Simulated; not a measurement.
Input:

Input:
```yaml
crystal:
  periodic: [false, false, false]
  atoms:
    - {symbol: N, position_ang: [-0.00356243, 0.11201664, 0.09548205]}
    - {symbol: H, position_ang: [0.80776927, -0.37468272, -0.32489897]}
    - {symbol: H, position_ang: [-0.78283228, -0.40943375, -0.34347535]}
basis:
  gaussian:
    orbitals: cc-pVTZ
hamiltonian:
  xc: pbe
total_charge: -1
magnetization: {spin_polarized: false}
correlation: {method: rpa, electrons: outside_noble_gas}
```

### Question
Which total energy does the run end on?

### Answer
-55.89763 Eh (RPA@PBE/cc-pVTZ). The basis has 58 functions.
